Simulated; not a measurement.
C2H7O (SMILES CC[OH2+]), charge +1, singlet, geometry from GFN2-xTB. Base run: the program with R2SCAN/6-31G.

Geometry (Å):
```xyz
10

C      1.2290    -0.3760    -0.0066
C      0.0825     0.6010    -0.0016
O     -1.1872    -0.1798    -0.0721
H     -1.9747     0.3851     0.0751
H      0.0767     1.2202     0.8974
H      0.0823     1.2295    -0.8932
H      2.1647     0.1758    -0.0294
H      1.2325    -0.9948     0.8882
H      1.1957    -1.0102    -0.8885
H     -1.1486    -0.9174     0.5765
```
Charge +1, spin multiplicity 1.
All else is at the program's defaults.
Base energy -155.20160 Eh.

Each row names what was changed in the base input (with any setting that the change needs).

```
change                                                           ΔE vs base (kcal/mol)  <S^2>
---------------------------------------------------------------  ---------------------  -----
base                                                                             0.000  0.000
reference = unrestricted                                                         0.000  0.000
charge = 1; multiplicity = 3                                                     190.4  2.004
charge = 0; multiplicity = 2; reference = restricted open-shell                  -80.5  0.750
charge = 0; multiplicity = 2                                                     -81.1  0.753
charge = 2; multiplicity = 4                                                       [?]    [?]
charge = 1; multiplicity = 3; reference = restricted open-shell                  191.5  2.000
charge = 2; multiplicity = 2                                                     415.8  0.753
charge = 1; multiplicity = 5                                                       [?]    [?]
charge = 2; multiplicity = 4; reference = restricted open-shell                  640.7  3.750
charge = 3; multiplicity = 1                                                       [?]  0.000
```

Some entries are withheld; supply them.


- charge = 2; multiplicity = 4, ΔE vs base (kcal/mol): 638.8
- charge = 2; multiplicity = 4, <S^2>: 3.757
- charge = 1; multiplicity = 5, ΔE vs base (kcal/mol): 438.8
- charge = 1; multiplicity = 5, <S^2>: 6.008
- charge = 3; multiplicity = 1, ΔE vs base (kcal/mol): 1031.4

All states are at the same geometry, so the differences are vertical. Another spin state of an ion may lie lower. Anions depend strongly on diffuse functions, and one that lies above the neutral species isn't bound at this level. A row whose <S^2> is well above S(S+1) is a mixture of spin states.
